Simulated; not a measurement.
# Molecular dynamics of C2H7B

The input (input.yaml):

```yaml
crystal:
  periodic: [false, false, false]
  atoms:
    - { symbol: B, position_ang: [0.412743, -0.191858, -0.738847] }
    - { symbol: C, position_ang: [0.780579, -0.02169, 1.337219] }
    - { symbol: H, position_ang: [-0.017298, -0.685557, 1.692271] }
    - { symbol: H, position_ang: [1.725907, -0.245829, 1.853744] }
    - { symbol: H, position_ang: [0.523818, 1.039231, 1.451837] }
    - { symbol: H, position_ang: [1.350243, -0.314033, 0.153805] }
    - { symbol: C, position_ang: [-1.11399, 0.092603, -0.666027] }
    - { symbol: H, position_ang: [-1.576828, -0.853912, -0.320625] }
    - { symbol: H, position_ang: [-1.434153, 0.881987, 0.035202] }
    - { symbol: H, position_ang: [-1.527119, 0.299058, -1.66398] }
basis:
  gaussian: { orbitals: def2-SVP }
hamiltonian:
  xc: pbe0
md:
  timestep: 0.5
  n_steps: 200
  ensemble: nve
  temperature: 300.0
  initial_velocities: maxwell_boltzmann
  seed: 7799
```

Run as:

```bash
$ dft run input.yaml --threads 1 --pin off --max-ram 2048MiB --backend cpu --events-out ev --progress --plain --runs-dir out
```

It starts at the highest image of a converged band. Of that band: Neighbouring images differ by up to 2.5 eV, so the band resolves the path poorly. A vibrational analysis at the climbing image gives one clearly imaginary mode, 1017i cm⁻¹: a first-order saddle point.

Output, in part (one step line in 7, the closing report, with atoms numbered from 0):

```
md step     0: t =     0.00 fs  T =   300.0 K  F+E_penalty+E_count = -2854.40890958 eV  E_kin = 0.310224 eV  conserved = -2854.09868558 eV  (23 SCF iters)
md step     7: t =     3.50 fs  T =   184.6 K  F+E_penalty+E_count = -2854.28845066 eV  E_kin = 0.190905 eV  conserved = -2854.09754611 eV  (28 SCF iters)
md step    14: t =     7.00 fs  T =   103.5 K  F+E_penalty+E_count = -2854.20431228 eV  E_kin = 0.107005 eV  conserved = -2854.09730770 eV  (22 SCF iters)
md step    21: t =    10.50 fs  T =   182.4 K  F+E_penalty+E_count = -2854.28696072 eV  E_kin = 0.188621 eV  conserved = -2854.09833993 eV  (24 SCF iters)
md step    28: t =    14.00 fs  T =   184.3 K  F+E_penalty+E_count = -2854.28814047 eV  E_kin = 0.190611 eV  conserved = -2854.09752988 eV  (24 SCF iters)
md step    35: t =    17.50 fs  T =   161.5 K  F+E_penalty+E_count = -2854.26465782 eV  E_kin = 0.167046 eV  conserved = -2854.09761139 eV  (25 SCF iters)
md step    42: t =    21.00 fs  T =   172.0 K  F+E_penalty+E_count = -2854.27594361 eV  E_kin = 0.177880 eV  conserved = -2854.09806354 eV  (27 SCF iters)
md step    49: t =    24.50 fs  T =   194.0 K  F+E_penalty+E_count = -2854.29807893 eV  E_kin = 0.200651 eV  conserved = -2854.09742750 eV  (27 SCF iters)
md step    56: t =    28.00 fs  T =   240.4 K  F+E_penalty+E_count = -2854.34637708 eV  E_kin = 0.248589 eV  conserved = -2854.09778772 eV  (25 SCF iters)
md step    63: t =    31.50 fs  T =   313.7 K  F+E_penalty+E_count = -2854.42220425 eV  E_kin = 0.324411 eV  conserved = -2854.09779298 eV  (24 SCF iters)
md step    70: t =    35.00 fs  T =   434.9 K  F+E_penalty+E_count = -2854.54736537 eV  E_kin = 0.449700 eV  conserved = -2854.09766550 eV  (27 SCF iters)
md step    77: t =    38.50 fs  T =   548.2 K  F+E_penalty+E_count = -2854.66513028 eV  E_kin = 0.566922 eV  conserved = -2854.09820853 eV  (28 SCF iters)
md step    84: t =    42.00 fs  T =   558.1 K  F+E_penalty+E_count = -2854.67469810 eV  E_kin = 0.577169 eV  conserved = -2854.09752861 eV  (27 SCF iters)
md step    91: t =    45.50 fs  T =   655.6 K  F+E_penalty+E_count = -2854.77595091 eV  E_kin = 0.677994 eV  conserved = -2854.09795732 eV  (26 SCF iters)
md step    98: t =    49.00 fs  T =   731.4 K  F+E_penalty+E_count = -2854.85426386 eV  E_kin = 0.756292 eV  conserved = -2854.09797216 eV  (26 SCF iters)
md step   105: t =    52.50 fs  T =   749.7 K  F+E_penalty+E_count = -2854.87290054 eV  E_kin = 0.775286 eV  conserved = -2854.09761480 eV  (27 SCF iters)
md step   112: t =    56.00 fs  T =   811.4 K  F+E_penalty+E_count = -2854.93719531 eV  E_kin = 0.839011 eV  conserved = -2854.09818479 eV  (27 SCF iters)
md step   119: t =    59.50 fs  T =   810.6 K  F+E_penalty+E_count = -2854.93589873 eV  E_kin = 0.838233 eV  conserved = -2854.09766538 eV  (27 SCF iters)
md step   126: t =    63.00 fs  T =   823.3 K  F+E_penalty+E_count = -2854.94897516 eV  E_kin = 0.851337 eV  conserved = -2854.09763808 eV  (26 SCF iters)
md step   133: t =    66.50 fs  T =   889.0 K  F+E_penalty+E_count = -2855.01767592 eV  E_kin = 0.919318 eV  conserved = -2854.09835839 eV  (26 SCF iters)
md step   140: t =    70.00 fs  T =   847.5 K  F+E_penalty+E_count = -2854.97393158 eV  E_kin = 0.876432 eV  conserved = -2854.09749936 eV  (25 SCF iters)
md step   147: t =    73.50 fs  T =   827.2 K  F+E_penalty+E_count = -2854.95307089 eV  E_kin = 0.855341 eV  conserved = -2854.09773011 eV  (27 SCF iters)
md step   154: t =    77.00 fs  T =   855.0 K  F+E_penalty+E_count = -2854.98238439 eV  E_kin = 0.884110 eV  conserved = -2854.09827419 eV  (26 SCF iters)
md step   161: t =    80.50 fs  T =   810.4 K  F+E_penalty+E_count = -2854.93528763 eV  E_kin = 0.837980 eV  conserved = -2854.09730799 eV  (22 SCF iters)
md step   168: t =    84.00 fs  T =   823.4 K  F+E_penalty+E_count = -2854.94939457 eV  E_kin = 0.851501 eV  conserved = -2854.09789367 eV  (27 SCF iters)
md step   175: t =    87.50 fs  T =   865.6 K  F+E_penalty+E_count = -2854.99319587 eV  E_kin = 0.895053 eV  conserved = -2854.09814287 eV  (24 SCF iters)
md step   182: t =    91.00 fs  T =   858.2 K  F+E_penalty+E_count = -2854.98468936 eV  E_kin = 0.887398 eV  conserved = -2854.09729147 eV  (23 SCF iters)
md step   189: t =    94.50 fs  T =   862.5 K  F+E_penalty+E_count = -2854.98996446 eV  E_kin = 0.891876 eV  conserved = -2854.09808857 eV  (24 SCF iters)
md step   196: t =    98.00 fs  T =   838.9 K  F+E_penalty+E_count = -2854.96533319 eV  E_kin = 0.867445 eV  conserved = -2854.09788830 eV  (23 SCF iters)
md step   200: t =   100.00 fs  T =   870.0 K  F+E_penalty+E_count = -2854.99788297 eV  E_kin = 0.899626 eV  conserved = -2854.09825720 eV  (23 SCF iters)
Total energy: -2854.99791293 eV, -104.9192381132 hartree
Atom 0 at    -0.122513    -0.378889    -2.097925 Å, force    -0.545330     0.310942     0.506910 eV/Å
Atom 1 at     1.345932     0.153379     2.676795 Å, force     0.562128     0.587835     0.089933 eV/Å
Atom 2 at     0.350505    -0.282632     2.615080 Å, force    -0.310773    -0.102698     0.368451 eV/Å
Atom 3 at     1.998656    -0.321126     3.432266 Å, force    -0.438677     0.082017     0.012039 eV/Å
Atom 4 at     1.309247     1.254850     2.832316 Å, force    -0.120938    -0.531298     0.080935 eV/Å
Atom 5 at     1.815541    -0.020051     1.715366 Å, force     0.301852    -0.036500    -0.560327 eV/Å
Atom 6 at    -1.319065     0.028323    -1.165281 Å, force     0.507936     0.028783    -0.387937 eV/Å
Atom 7 at    -1.950887    -0.852935    -1.131263 Å, force    -0.428632    -0.858029    -0.087760 eV/Å
Atom 8 at    -1.059258     0.216420    -0.110052 Å, force     0.202230     0.301464    -0.088376 eV/Å
Atom 9 at    -1.971993     0.812047    -1.589425 Å, force     0.270205     0.217484     0.066132 eV/Å
Dipole moment:    -0.446551     0.144795     0.350683 e Å
```

The run went to its last step. The conserved energy stayed within 0.16 meV per atom of its start (net change 0.043 meV per atom), so the integration is sound. The kinetic energy rose, since the run started high on the potential surface and went downhill. It ends in pieces (CH3B + CH4), so much of that is their flight and rotation, not heat. A run of 0.1 ps of so small a system gives no equilibrium averages. The orbitals stay closed-shell, which can raise the energy where a bond breaks towards radicals; this wasn't checked here.

Between its relaxed ends the band would form C2–H6 and break B1–C2, B1–H6. These pairs go: C2–H6 1.35 → 1.08 Å, B1–C2 2.12 → 5.02 Å, B1–H6 1.30 → 4.29 Å. In the last frame they stand as after the step (other bonds may differ from the relaxed reactants and products). It ends as CH3B + CH4. Pairs count as bonded within 1.25 times the sum of covalent radii (0.12 Å more for H–H).

Last frame:

```xyz
10
Properties=species:S:1:pos:R:3
B -0.122 -0.379 -2.098
C 1.346 0.153 2.677
H 0.350 -0.283 2.615
H 1.999 -0.321 3.432
H 1.309 1.255 2.832
H 1.815 -0.020 1.715
C -1.319 0.028 -1.165
H -1.951 -0.853 -1.131
H -1.059 0.216 -0.110
H -1.972 0.812 -1.589
```

Run time: 3.8 min on 1 thread of Intel(R) Xeon(R) 6975P-C (Granite Rapids), on a shared host, peak memory 0.19 GiB.
